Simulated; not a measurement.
# Wurtzite AlN: width of the whole s-p valence band by level of theory

No measured value is used here.

```tsv
level (code)	value (eV)
LDA	(withheld)
PBE	15.18
PBEsol	15.16
r²SCAN	15.97
HSE06	16.66
r²SCAN0	17.19
Hartree–Fock	(withheld)
```

**Question.** What belongs in the gaps?

**Answer.** 
- LDA, value (eV): 15.02
- Hartree–Fock, value (eV): 20.90

Widths are read from band energies on the run's k points.  Values are at the measured cell. Cutoffs and k meshes differ between the levels. The program's density-functional and Hartree–Fock values are scalar-relativistic unless marked +SOC, with PAW data made under PBE.
